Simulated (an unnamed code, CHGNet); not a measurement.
**How the volume per atom of 2H MoTe2 moves with the method**

No measured value is listed here.

```tsv
level (code)	value (Å³/atom)
CHGNet 0.3.0	27.46
LDA (unnamed code)	…
PBE (unnamed code)	…
PBE-D3(BJ) (unnamed code)	24.17
rVV10 (unnamed code)	…
r²SCAN (unnamed code)	27.01
r²SCAN+SOC (unnamed code)	26.99
HSE06-D3(BJ) (unnamed code)	22.92
PBE0-D4 (unnamed code)	23.73
```

Problem. Complete the blanks.

Solution. 
- LDA (unnamed code), value (Å³/atom): 23.97
- PBE (unnamed code), value (Å³/atom): 28.19
- rVV10 (unnamed code), value (Å³/atom): 26.58

LDA: LDA has no dispersion term either, though it tends to give short spacings of layers, chains or molecules. PBE, r²SCAN, r²SCAN+SOC, rVV10, CHGNet: the relaxed cell lies over 5 % above the published volume, where the minimum can be shallow. For PBE, the fit of the energy gives 28.19 Å³/atom and that of the pressure 28.02. PBE, r²SCAN, r²SCAN+SOC: the cell comes from a level without a dispersion term, which matters for the spacing of layers, chains or molecules. PBE-D3(BJ), PBE0-D4: a distance lies near a switch of the dispersion term, which can move the cell. Cutoffs and k meshes differ between the levels. The unnamed code's density-functional and Hartree–Fock values are scalar-relativistic unless marked +SOC, with PAW data made under PBE.

Machine-learned potentials (CHGNet 0.3.0) are trained on DFT data: a solid inside that data is no test of them.
